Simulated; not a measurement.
**Nudged elastic band run: CH₅OSi, charge +1**

Input file:

```yaml
crystal:
  periodic: [false, false, false]
  atoms:
    - { symbol: O, position_ang: [-1.240934, 0.20954, -1.319659] }
    - { symbol: C, position_ang: [-0.206077, 0.574988, -0.693594] }
    - { symbol: Si, position_ang: [0.615862, -0.314735, 0.84045] }
    - { symbol: H, position_ang: [-1.672393, -0.610449, -0.994036] }
    - { symbol: H, position_ang: [0.209768, 1.501081, -1.126926] }
    - { symbol: H, position_ang: [0.571259, 0.745363, 1.875596] }
    - { symbol: H, position_ang: [1.975272, -0.616473, 0.331932] }
    - { symbol: H, position_ang: [-0.252766, -1.489314, 1.086227] }
total_charge: 1
basis:
  gaussian: { orbitals: def2-SVPD }
hamiltonian:
  xc: b3lyp
neb:
  order_check: false
  images: 5
  f_tol: 0.03
  max_iterations: 60
  final_atoms:
    - { symbol: O, position_ang: [-0.82522019, 0.48715557, -1.18181749] }
    - { symbol: C, position_ang: [0.31166166, 0.8802181, -0.49284061] }
    - { symbol: Si, position_ang: [0.6995577, -0.35449106, 0.95020978] }
    - { symbol: H, position_ang: [-1.39041606, -0.31453205, -0.98950554] }
    - { symbol: H, position_ang: [-1.1225318, 1.0406781, -1.94135974] }
    - { symbol: H, position_ang: [0.6409829, 0.51463187, 2.15014559] }
    - { symbol: H, position_ang: [2.05314176, -0.85049342, 0.6032388] }
    - { symbol: H, position_ang: [-0.36718497, -1.40316611, 0.90191921] }
  initial_path:
    images:
      - { positions_ang: [[-1.240934, 0.20954, -1.319659], [-0.206077, 0.574988, -0.693594], [0.615862, -0.314735, 0.84045], [-1.672393, -0.610449, -0.994036], [0.209768, 1.501081, -1.126926], [0.571259, 0.745363, 1.875596], [1.975272, -0.616473, 0.331932], [-0.252766, -1.489314, 1.086227]] }
      - { positions_ang: [[-1.17312013, 0.25697926, -1.30129115], [-0.14939824, 0.59303682, -0.65549324], [0.63308851, -0.33347566, 0.87424804], [-1.63051208, -0.55950468, -1.00479328], [0.01998607, 1.4636238, -1.26605524], [0.58207904, 0.71290922, 1.91133168], [1.98084918, -0.6481252, 0.36586778], [-0.26298135, -1.48544258, 1.07617541]] }
      - { positions_ang: [[-1.10530626, 0.30441852, -1.28292329], [-0.09271948, 0.61108564, -0.61739248], [0.65031503, -0.35221632, 0.90804608], [-1.58863116, -0.50856035, -1.01555056], [-0.16979586, 1.42616661, -1.40518448], [0.59289908, 0.68045545, 1.94706736], [1.98642636, -0.6797774, 0.39980357], [-0.27319671, -1.48157115, 1.06612381]] }
      - { positions_ang: [[-1.03749239, 0.35185778, -1.26455544], [-0.03604071, 0.62913446, -0.57929172], [0.66754154, -0.37095697, 0.94184412], [-1.54675024, -0.45761603, -1.02630784], [-0.35957779, 1.38870941, -1.54431372], [0.60371912, 0.64800167, 1.98280304], [1.99200354, -0.71142959, 0.43373935], [-0.28341206, -1.47769973, 1.05607222]] }
      - { positions_ang: [[-0.96673499, 0.39695704, -1.23697612], [0.07986008, 0.71282901, -0.55047468], [0.67821359, -0.36546833, 0.94463268], [-1.49463885, -0.40992137, -1.01404041], [-0.61389579, 1.27269897, -1.6766624], [0.61614038, 0.60354507, 2.03858389], [2.01238294, -0.7577842, 0.49023917], [-0.31133637, -1.45285519, 1.00468788]] }
      - { positions_ang: [[-0.89597759, 0.44205631, -1.20939681], [0.19576087, 0.79652355, -0.52165765], [0.68888565, -0.3599797, 0.94742123], [-1.44252745, -0.36222671, -1.00177297], [-0.8682138, 1.15668853, -1.80901107], [0.62856164, 0.55908847, 2.09436474], [2.03276235, -0.80413881, 0.54673898], [-0.33926067, -1.42801065, 0.95330354]] }
      - { positions_ang: [[-0.82522019, 0.48715557, -1.18181749], [0.31166166, 0.8802181, -0.49284061], [0.6995577, -0.35449106, 0.95020978], [-1.39041606, -0.31453205, -0.98950554], [-1.1225318, 1.0406781, -1.94135974], [0.6409829, 0.51463187, 2.15014559], [2.05314176, -0.85049342, 0.6032388], [-0.36718497, -1.40316611, 0.90191921]] }
```

Run as:

```bash
$ dft run input.yaml --threads 2 --pin off --max-ram 3072MiB --backend cpu --events-out ev --progress --plain --runs-dir out
```

Output, in part (warnings, iteration lines, the closing report on the highest movable image, with atoms numbered from 0; the dipole of an ion depends on the origin):

```
NEB end point (image 0): max|allowed force component| = 3.546e-3 eV/Å (the criterion of neb.relax_end_points is 1.000e-2)
NEB end point (image 6): max|allowed force component| = 1.348e-2 eV/Å (the criterion of neb.relax_end_points is 1.000e-2)
NEB iter   1: max|band force component| = 4.877e0 eV/Å  barrier→ = 4.9239 eV  barrier← = 1.2798 eV  Δτ_max = 0.1483 Å  (193 SCF iters)
NEB iter   2: max|band force component| = 2.099e0 eV/Å  barrier→ = 4.7199 eV  barrier← = 1.0758 eV  Δτ_max = 0.1253 Å  (173 SCF iters)
NEB iter   3: max|band force component| = 5.591e-1 eV/Å  barrier→ = 4.6674 eV  barrier← = 1.0233 eV  Δτ_max = 0.0834 Å  (158 SCF iters)
NEB iter   4: max|band force component| = 1.947e-1 eV/Å  barrier→ = 4.6419 eV  barrier← = 0.9978 eV  CI = image 4  Δτ_max = 0.0633 Å  (164 SCF iters)
NEB iter   5: max|band force component| = 1.620e-1 eV/Å  barrier→ = 4.6366 eV  barrier← = 0.9925 eV  CI = image 4  Δτ_max = 0.0540 Å  (164 SCF iters)
NEB iter   6: max|band force component| = 3.061e-1 eV/Å  barrier→ = 4.6332 eV  barrier← = 0.9891 eV  CI = image 4  Δτ_max = 0.0269 Å  (162 SCF iters)
NEB iter   7: max|band force component| = 1.408e-1 eV/Å  barrier→ = 4.6324 eV  barrier← = 0.9883 eV  CI = image 4  Δτ_max = 0.0228 Å  (164 SCF iters)
NEB iter   8: max|band force component| = 3.709e-2 eV/Å  barrier→ = 4.6322 eV  barrier← = 0.9881 eV  CI = image 4  Δτ_max = 0.0012 Å  (165 SCF iters)
NEB iter   9: max|band force component| = 9.962e-3 eV/Å  barrier→ = 4.6322 eV  barrier← = 0.9880 eV  CI = image 4  Δτ_max = 0.0000 Å  (266 SCF iters)
Total energy: -11025.45423811 eV, -405.1779699292 hartree
Atom 0 at    -1.005523     0.372511    -1.243958 Å, force    -0.003551    -0.001212    -0.002270 eV/Å
Atom 1 at     0.112645     0.721374    -0.532434 Å, force     0.003343    -0.001092     0.003796 eV/Å
Atom 2 at     0.703780    -0.362293     0.961301 Å, force    -0.001417     0.001580    -0.002623 eV/Å
Atom 3 at    -1.652612    -0.395111    -1.159164 Å, force     0.001005     0.000046     0.000935 eV/Å
Atom 4 at    -0.613963     1.291904    -1.700482 Å, force     0.000253     0.000877    -0.000399 eV/Å
Atom 5 at     0.662271     0.606007     2.084092 Å, force     0.000114     0.000102     0.000394 eV/Å
Atom 6 at     2.069990    -0.755951     0.538785 Å, force     0.000383    -0.000103     0.000090 eV/Å
Atom 7 at    -0.276597    -1.478441     1.051851 Å, force    -0.000130    -0.000197     0.000077 eV/Å
Dipole moment:    -0.550388    -0.068369    -0.442962 e Å
```

The run converged. Neighbouring images differ by up to 2.1 eV, so the band resolves the path poorly. A vibrational analysis at the climbing image gives one clearly imaginary mode, 1920i cm⁻¹: a first-order saddle point. The orbitals stay closed-shell, which can raise the energy where a bond breaks towards radicals; this wasn't checked here.

Final band (atoms are numbered from 1 in the order of the input):

```json
{"image": "0", "path coordinate (Å)": "0.00", "energy (eV)": "0.00", "C2–H5 (Å)": "1.10", "O1–H5 (Å)": "1.95"}
{"image": "1", "path coordinate (Å)": "0.36", "energy (eV)": "0.12", "C2–H5 (Å)": "1.11", "O1–H5 (Å)": "1.88"}
{"image": "2", "path coordinate (Å)": "0.72", "energy (eV)": "0.97", "C2–H5 (Å)": "1.12", "O1–H5 (Å)": "1.65"}
{"image": "3", "path coordinate (Å)": "1.07", "energy (eV)": "3.08", "C2–H5 (Å)": "1.23", "O1–H5 (Å)": "1.37"}
{"image": "4", "path coordinate (Å)": "1.43", "energy (eV)": "4.63", "C2–H5 (Å)": "1.49", "O1–H5 (Å)": "1.10"}
{"image": "5", "path coordinate (Å)": "1.91", "energy (eV)": "3.78", "C2–H5 (Å)": "1.90", "O1–H5 (Å)": "0.98"}
{"image": "6", "path coordinate (Å)": "2.39", "energy (eV)": "3.64", "C2–H5 (Å)": "2.04", "O1–H5 (Å)": "0.99"}
```

Time of the run: 91 s on 2 threads of Arm Neoverse V1, with other jobs on the host, peak memory 0.18 GiB.
